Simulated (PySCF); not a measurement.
Spin-Hamiltonian simulation

Molecule: `C=CC1C=C1`, C5H6.

Geometry:
| atom | x (Å) | y (Å) | z (Å) |
| --- | --- | --- | --- |
| C1 | 1.917 | 0.177 | -0.240 |
| C2 | 0.740 | 0.007 | 0.367 |
| C3 | -0.565 | -0.088 | -0.327 |
| C4 | -1.835 | 0.380 | 0.338 |
| C5 | -1.695 | -0.904 | 0.250 |
| H6 | 1.986 | 0.259 | -1.330 |
| H7 | 2.850 | 0.240 | 0.325 |
| H8 | 0.700 | -0.071 | 1.461 |
| H9 | -0.484 | -0.004 | -1.423 |
| H10 | -2.402 | 1.252 | 0.654 |
| H11 | -2.057 | -1.912 | 0.438 |

[PySCF 2.14.0 with density-fitted response routines: geometry: PBE0-D3(BJ)/def2-SVP; J couplings at B3LYP/pcJ-1 (without the spin–dipole term); shieldings: GIAO PBE0/pcSseg-1; equivalent nuclei averaged; relativity neglected; one computed conformer; gas phase]

References, each an isolated molecule treated in the same way: 1H (σref 31.27) vs TMS.

Shifts (ppm): H6 5.55, H7 5.23, H8 5.27, H9 2.14, H10/H11 7.44.
Couplings (Hz): H6–H7: 1.8; H6–H8: 18.2; H6–H9: -0.4; H6–H10, H6–H11: -0.7; H7–H8: 11.4; H7–H9: -0.7; H7–H10, H7–H11: -0.8; H8–H9: 9.5; H8–H10, H8–H11: 0.3; H9–H10, H9–H11: -1.8; H10–H11: 1.3.

The 6-spin Hamiltonian (Zeeman plus full scalar coupling among like nuclei) was diagonalised exactly; lines are Lorentzian, 1.0 Hz wide, and the maxima above 3 % are listed with the tallest set to 100.

Question: Give the 1H peak list of this spin system at 100 MHz.

Answer: 
Hz from δ = 0 (height): 744.8 (99), 743.2 (100), 568.1 (8), 561.8 (7), 560.5 (4), 559.2 (5), 558.1 (4), 556.1 (12), 554.6 (8), 553.7 (6), 547.6 (36), 544.8 (21), 544.1 (19), 538.3 (5), 534.4 (37), 527.4 (64), 520.3 (34), 518.8 (18), 516.8 (7), 514.2 (17), 218.2 (19), 217.2 (20), 216.4 (19), 213.6 (9), 212.8 (9), 211.5 (23), 209.8 (23), 208.2 (9)

Question: And at 600 MHz?

Answer: 
δ in ppm (height): 7.442 (100), 7.440 (96), 7.439 (98), 5.567 (19), 5.563 (21), 5.539 (18), 5.538 (19), 5.534 (25), 5.303 (12), 5.288 (12), 5.284 (22), 5.274 (8), 5.269 (23), 5.260 (5), 5.255 (21), 5.241 (45), 5.235 (36), 5.220 (14), 5.216 (10), 2.150 (17), 2.147 (32), 2.144 (18), 2.133 (25), 2.130 (16)

Question: Among coupled protons with different shifts, which pair is furthest from first order, and how does the field change that?

Answer: H7 and H8: Δν/J is about 0.4 at 100 MHz (strongly coupled) and 2.1 at 600 MHz (strongly coupled). J in Hz doesn't depend on the field, while Δν in Hz grows in proportion to it.

Unscaled 3J(H,H) at this level run about 10 % above measured values. Couplings across =CH–CH2 type bonds come from one rotamer and its mirror image, and can be 1–2 Hz further off. 3J across rotatable bonds or in flexible rings reflects this conformer alone.

Wall time of the runs with 11 atoms in the input: PBE0/pcSseg-1 NMR shielding, 8.1 s; B3LYP/pcJ-1 indirect spin-spin coupling, 14 s. They ran on one thread (processor not recorded). The times give a sense of scale, and aren't a controlled comparison.
